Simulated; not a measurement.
HgS (P3₂21, No. 154) was calculated with BLYP (plane waves, PAW).

The input as run:

Input:
```yaml
crystal:
  lattice:
    - [2.4434412064, -4.2321643148, 0.0]
    - [2.4434412064, 4.2321643148, 0.0]
    - [0.0, 0.0, 9.9839736]
  atoms:
    - { symbol: Hg, position: [0.8114805169, 0.0, 0.6666666667] }
    - { symbol: Hg, position: [0.0, 0.8114805169, 0.3333333333] }
    - { symbol: Hg, position: [0.1885194831, 0.1885194831, 0.0] }
    - { symbol: S, position: [0.3949943967, 0.0, 0.1666666667] }
    - { symbol: S, position: [0.0, 0.3949943967, 0.8333333333] }
    - { symbol: S, position: [0.6050056033, 0.6050056033, 0.5] }
basis:
  ecutwfc: 520
  ecutrho_ratio: 4
  xc_grid: 2
kpoints:
  mp_grid: { grid: [12, 12, 4] }
hamiltonian:
  xc: blyp
  dispersion: none
  pseudopotentials: { kind: paw }
scf:
  occupations: { method: fermi_dirac, width: 0.01 }
output:
  forces: true
  stress: true
  eigenvalues: true
relax:
  f_tol: 0.004
  escape_saddle: false
  max_steps: 80
  cell: { stress_tol: 0.02, fix: [volume] }
```

The run printed, among other lines:

```
Relaxation: its limit of steps is 80 (relax.max_steps)
Crystal: 6 atoms, lattice volume = 206.489 Å³
Basis set: ecut = 520 eV, 5563 PW (Γ), exchange–correlation on 80×80×150 points (8 copies of the dense FFT grid, shifted against one another)
Bands: 47, of which v1, the nominal top of the filled ones, is band 39 counted from 1 (38 counted from 0)
Symmetry: 6 space group operations
Space group: P3221 (ITA 154), of the structure as read, at distance tolerance 5.9e-5 Å
k-points: 69 of 576 (time reversal used)
Functional: x = b88, c = lyp
SCF iter   1: F=—  HF=-44243.575097 eV  |F-HF|=—  |Δ(HF+E_count)|=         —  Δρ=4.95e-3  dr2=5.98e-2
SCF iter   2: F=—  HF=-44243.560531 eV  |F-HF|=—  |Δ(HF+E_count)|=   1.46e-2  Δρ=1.64e-3  dr2=4.13e-3
  ...
SCF 1 converged in 7 iterations: F = -44243.559968 eV  dr2 = 1.04e-8
Crystal: 6 atoms, lattice volume = 206.489 Å³
Initial density: handed on by an earlier stage of this run
SCF 2 converged in 5 iterations: F = -44243.592463 eV  dr2 = 4.75e-7
  ...
Basis set: ecut = 520 eV, 5551 PW (Γ), exchange–correlation on 80×80×150 points (8 copies of the dense FFT grid, shifted against one another)
SCF 3 converged in 5 iterations: F = -44243.593429 eV  dr2 = 4.01e-8
Crystal: 6 atoms, lattice volume = 206.489 Å³
SCF 4 converged in 5 iterations: F = -44243.593464 eV  dr2 = 3.05e-9
Crystal: 6 atoms, lattice volume = 206.489 Å³
SCF 5 converged in 7 iterations: F = -44243.593474 eV  dr2 = 1.30e-12
Crystal: 6 atoms, lattice volume = 206.489 Å³
Basis set: ecut = 520 eV, 5551 PW (Γ), exchange–correlation on 80×80×160 points (8 copies of the dense FFT grid, shifted against one another)
SCF iter   4: F=—  HF=-44243.593486 eV  |F-HF|=—  |Δ(HF+E_count)|=   3.78e-7  Δρ=1.84e-7  dr2=5.09e-11
SCF iter   5: F=-44243.593486 eV  HF=-44243.593486 eV  |F-HF|=7.28e-12  |Δ(HF+E_count)|=  4.95e-10  Δρ=4.24e-8  dr2=3.95e-12
SCF 6 converged in 5 iterations: F = -44243.593486 eV  dr2 = 3.95e-12
SCF converged after 5 iterations
Free energy (F): -44243.593486 eV
Internal energy: -44243.593486 eV  (E = F + TS)
E sigma→0 (E₀):  -44243.593486 eV
Fermi energy:    5.176099 eV
--- Stress (GPa, compression-positive) ---
        0.093917       0.000000       0.000000
        0.000000       0.093917      -0.000000
        0.000000      -0.000000       0.104475
  P = ⅓ Tr σ = 0.0974 GPa (0.974 kbar)
```

The PAW data were made under PBE.

Note: this is cinnabar at a set volume, held fixed while the cell's shape and the atoms relaxed. The volume is far larger than the measured one, yet the pressure left is only about 0.1 GPa: BLYP without a dispersion correction binds the Hg–S chains to one another much too weakly.
